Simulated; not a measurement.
in.yaml

```yaml
crystal:
  periodic: [false, false, false]
  atoms:
    - {symbol: B, position_ang: [0.000000, 0.000000, 0.000000]}
    - {symbol: F, position_ang: [0.000000, 0.000000, 1.688000]}
basis:
  gaussian: {orbitals: 6-31G}
total_charge: 1
magnetization: {spin_polarized: false, initial_magnetization: 2}
correlation: {active_space: {window: {electrons: 3, orbitals: 2}, fixed_orbitals: true}}
```

```sh
$ dft run in.yaml --threads 1 --pin off --events-out ev --progress --plain --max-ram 2393MiB
```

Q: How does this run end?

A: Refused. The input was made wrong on purpose (multiplicity of wrong parity), so the run isn't a sound calculation of what was asked.
```
Error: a molecule whose nuclei and cores have a total charge of 14 cannot have a net charge of 1 together with 2 unpaired electrons
```

The run behind this (2 atoms in its input) lasted 0.03 s of wall time on one thread of Intel Xeon 6975P-C. The host was shared with other jobs. The program was a development build.
